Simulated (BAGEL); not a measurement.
**HF/6-31G(d) (density fitting with cc-pvqz-jkfit, spherical functions) run of C4H6O (SMILES C1=CCOC1)**

What is the energy change on altering one bond length of C4H6O at HF/6-31G* (density fitting with cc-pvqz-jkfit, spherical functions)? 

The results are computed with BAGEL 1.2.2.

1 further run of the same task is left out (set aside as unsound or not needed).

## 1. Starting point

The species is C4H6O (11 atoms), meant as a singlet with charge 0. SMILES: `C1=CCOC1`. Geometry: relaxed at PBE0-D4/def2-TZVP. This is one conformer, not always the lowest.

Bond lengths: C1–C2 1.323 Å, C2–C3 1.492 Å, C3–O4 1.417 Å, C1–C5 1.492 Å, O4–C5 1.417 Å, C1–H6 1.082 Å, C2–H7 1.082 Å, C3–H8 1.099 Å, C3–H9 1.099 Å, C5–H10 1.099 Å, C5–H11 1.099 Å. Some angles: C1–C2–C3 109.7°, C2–C1–C5 109.7°, C2–C3–O4 105.2°, C3–O4–C5 110.4°, C1–C5–O4 105.2°, C1–C2–H7 126.8°, C3–C2–H7 123.6°, C2–C1–H6 126.8°, C5–C1–H6 123.6°, C2–C3–H8 112.3°.

## 2. The energy at HF/6-31G(d) (density fitting with cc-pvqz-jkfit, spherical functions)

Input file hf.json:

```json
{ "bagel": [

{
  "title": "molecule",
  "basis": "6-31gs.json",
  "df_basis": "cc-pvqz-jkfit",
  "angstrom": true,
  "geometry": [
    { "atom": "C", "xyz": [      -0.692190,       0.810220,      -0.313300 ] },
    { "atom": "C", "xyz": [      -0.773390,       0.087710,       0.792420 ] },
    { "atom": "C", "xyz": [       0.350430,      -0.893240,       0.834580 ] },
    { "atom": "O", "xyz": [       1.088760,      -0.662530,      -0.352970 ] },
    { "atom": "C", "xyz": [       0.493210,       0.377260,      -1.109790 ] },
    { "atom": "H", "xyz": [      -1.364890,       1.599520,      -0.622030 ] },
    { "atom": "H", "xyz": [      -1.525560,       0.169840,       1.565930 ] },
    { "atom": "H", "xyz": [      -0.004480,      -1.933580,       0.858000 ] },
    { "atom": "H", "xyz": [       0.998480,      -0.749030,       1.710800 ] },
    { "atom": "H", "xyz": [       1.216560,       1.191520,      -1.259010 ] },
    { "atom": "H", "xyz": [       0.213070,       0.002290,      -2.104640 ] }
  ]
},

{
  "title": "hf"
},

{
  "title": "print",
  "file": "orbitals.molden",
  "orbitals": true
}

]}
```

The basis set 6-31G* is read from a file made from the Basis Set Exchange's data (not shown).

The run is started by

```
BAGEL_NUM_THREADS=1 BAGEL hf.json > hf.out
```

What it wrote:

```text
* using 1 threads per process

  ===============================================================
  ===============================================================

  *** Geometry ***

  { "atom" : "C", "xyz" : [     -1.308050,      1.531094,     -0.592051 ] },
  { "atom" : "C", "xyz" : [     -1.461495,      0.165748,      1.497457 ] },
  { "atom" : "C", "xyz" : [      0.662217,     -1.687979,      1.577128 ] },
  { "atom" : "O", "xyz" : [      2.057458,     -1.252000,     -0.667017 ] },
  { "atom" : "C", "xyz" : [      0.932032,      0.712918,     -2.097199 ] },
  { "atom" : "H", "xyz" : [     -2.579268,      3.022655,     -1.175466 ] },
  { "atom" : "H", "xyz" : [     -2.882891,      0.320951,      2.959179 ] },
  { "atom" : "H", "xyz" : [     -0.008466,     -3.653937,      1.621385 ] },
  { "atom" : "H", "xyz" : [      1.886854,     -1.415462,      3.232943 ] },
  { "atom" : "H", "xyz" : [      2.298965,      2.251646,     -2.379184 ] },
  { "atom" : "H", "xyz" : [      0.402644,      0.004327,     -3.977193 ] },

  Number of auxiliary basis functions:      836

  Since a DF basis is specified, we compute 2- and 3-index integrals:
    o Being stored without compression. Storage requirement is 0.045 GB

  Number of basis functions:       82
  Number of electrons      :       38

    * METHOD: MOLECULE                             0.85

  *** RHF ***

  === Nuclear Repulsion ===
   175.0594184960

      * DIIS with orbital gradients will be used.

  === RHF iteration (6-31gs.json) ===
      0       -229.62689443          0.01719569           0.14
      1       -229.74857263          0.00875840           0.15
      2       -229.78203053          0.00214385           0.15
      3       -229.78450543          0.00042306           0.14
      4       -229.78458794          0.00008609           0.15
      5       -229.78459317          0.00001544           0.15
      6       -229.78459342          0.00000416           0.15
      7       -229.78459343          0.00000134           0.15
      8       -229.78459343          0.00000026           0.15
      9       -229.78459343          0.00000006           0.15
     10       -229.78459343          0.00000002           0.14
     11       -229.78459343          0.00000000           0.14
    * SCF iteration converged.

    * Permanent dipole moment:
           (    0.638134,    -0.387598,    -0.206412) a.u.

    * METHOD: HF                                   2.04

    * METHOD: PRINT                                0.02

  ===============================================================
```

Run time: 3.3 s. Hardware: 1 thread of Arm Neoverse V1, shared host; peak memory 0.17 GiB.

## 3. The distorted shape, same level

Input file calc.json:

```json
{ "bagel" : [

{
  "title" : "molecule",
  "basis" : "6-31gs.json",
  "df_basis" : "cc-pvqz-jkfit",
  "angstrom" : true,
  "geometry" : [
    { "atom" : "C", "xyz" : [      -0.514733,       1.330396,      -0.325010 ] },
    { "atom" : "C", "xyz" : [      -0.595933,       0.607886,       0.780710 ] },
    { "atom" : "C", "xyz" : [       0.527887,      -0.373064,       0.822870 ] },
    { "atom" : "O", "xyz" : [       1.266217,      -0.142354,      -0.364680 ] },
    { "atom" : "C", "xyz" : [       0.670667,       0.897436,      -1.121500 ] },
    { "atom" : "H", "xyz" : [      -1.187433,       2.119696,      -0.633740 ] },
    { "atom" : "H", "xyz" : [      -1.348103,       0.690016,       1.554220 ] },
    { "atom" : "H", "xyz" : [      -0.004480,      -1.933580,       0.858000 ] },
    { "atom" : "H", "xyz" : [       1.175937,      -0.228854,       1.699090 ] },
    { "atom" : "H", "xyz" : [       1.394017,       1.711696,      -1.270720 ] },
    { "atom" : "H", "xyz" : [       0.390527,       0.522466,      -2.116350 ] }
  ]
},

{
  "title" : "hf"
},

{
  "title" : "print",
  "file" : "orbitals.molden",
  "orbitals" : true
}

]}
```

The basis set 6-31G* is read from a file made from the Basis Set Exchange's data (not shown).

The run is started by

```
BAGEL_NUM_THREADS=1 BAGEL calc.json > calc.out
```

What it wrote:

```text
* using 1 threads per process

  ===============================================================
  ===============================================================

  *** Geometry ***

  { "atom" : "C", "xyz" : [     -0.972704,      2.514084,     -0.614180 ] },
  { "atom" : "C", "xyz" : [     -1.126150,      1.148738,      1.475328 ] },
  { "atom" : "C", "xyz" : [      0.997562,     -0.704989,      1.554999 ] },
  { "atom" : "O", "xyz" : [      2.392803,     -0.269010,     -0.689145 ] },
  { "atom" : "C", "xyz" : [      1.267377,      1.695908,     -2.119328 ] },
  { "atom" : "H", "xyz" : [     -2.243923,      4.005645,     -1.197595 ] },
  { "atom" : "H", "xyz" : [     -2.547545,      1.303941,      2.937050 ] },
  { "atom" : "H", "xyz" : [     -0.008466,     -3.653937,      1.621385 ] },
  { "atom" : "H", "xyz" : [      2.222199,     -0.432471,      3.210815 ] },
  { "atom" : "H", "xyz" : [      2.634310,      3.234637,     -2.401313 ] },
  { "atom" : "H", "xyz" : [      0.737989,      0.987318,     -3.999322 ] },

  Number of auxiliary basis functions:      836

  Since a DF basis is specified, we compute 2- and 3-index integrals:
    o Being stored without compression. Storage requirement is 0.045 GB

  Number of basis functions:       82
  Number of electrons      :       38

    * METHOD: MOLECULE                             0.85

  *** RHF ***

  === Nuclear Repulsion ===
   173.0968713445

      * DIIS with orbital gradients will be used.

  === RHF iteration (6-31gs.json) ===
      0       -229.54033544          0.01725504           0.14
      1       -229.66232724          0.00924765           0.13
      2       -229.70019976          0.00223416           0.13
      3       -229.70303423          0.00046672           0.13
      4       -229.70315036          0.00012115           0.14
      5       -229.70316301          0.00002988           0.14
      6       -229.70316410          0.00001060           0.14
      7       -229.70316419          0.00000326           0.13
      8       -229.70316420          0.00000084           0.14
      9       -229.70316420          0.00000038           0.13
     10       -229.70316420          0.00000011           0.13
     11       -229.70316420          0.00000003           0.13
     12       -229.70316420          0.00000001           0.13
     13       -229.70316420          0.00000001           0.13
    * SCF iteration converged.

    * Permanent dipole moment:
           (    0.530417,    -0.854072,    -0.088048) a.u.

    * METHOD: HF                                   2.15

    * METHOD: PRINT                                0.02

  ===============================================================
```

Wall time 3.3 s (1 thread of Arm Neoverse V1, shared host); peak memory 0.17 GiB.

## 4. Results

At HF/6-31G* (density fitting with cc-pvqz-jkfit, spherical functions):

| quantity | value |
| --- | --- |
| first shape: total energy | -229.78459 Eh |
| first shape: dipole moment | 1.97 D |
| first shape: HOMO energy | -9.47 eV |
| first shape: LUMO energy | 4.87 eV |
| first shape: HOMO–LUMO gap | 14.34 eV |
| distorted shape: total energy | -229.70316 Eh |
| distorted shape: dipole moment | 2.57 D |
| distorted shape: HOMO energy | -9.17 eV |
| distorted shape: LUMO energy | 3.67 eV |
| distorted shape: HOMO–LUMO gap | 12.84 eV |
| energy change with the C3–H8 bond stretched from 1.099 to 1.649 Å | 2.216 eV |

In words: With the C3–H8 bond stretched from 1.099 to 1.649 Å the energy rises by 2.22 eV (51 kcal/mol). The first shape isn't relaxed at this level, so the change isn't measured from a minimum.
